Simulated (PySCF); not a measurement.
The scaffold NC-X carries different groups X. Isolated molecules, 0 K electronic values unless said otherwise. One relaxed conformer stands for each flexible species; it need not be the lowest. Strings in code marks are SMILES.

Level of theory: B3LYP-D3(BJ)/def2-TZVP (PySCF). B3LYP has the VWN-RPA correlation part, as in Gaussian. Delta-SCF ions had no search for a lower state. 

A: X = dimethylamino (`C(#N)N(C)C`)
B: X = methylsulfinyl (`C[S@](=O)C#N`)
C: X = methylthio (`CSC#N`)
D: X = formyl (`N#CC=O`)
E: X = borono (`B(C#N)(O)O`)
F: X = mercapto (`N#CS`)

Question: Which member has the lowest HOMO–LUMO gap?

Answer: D (5.61 eV); next is B (6.22 eV).
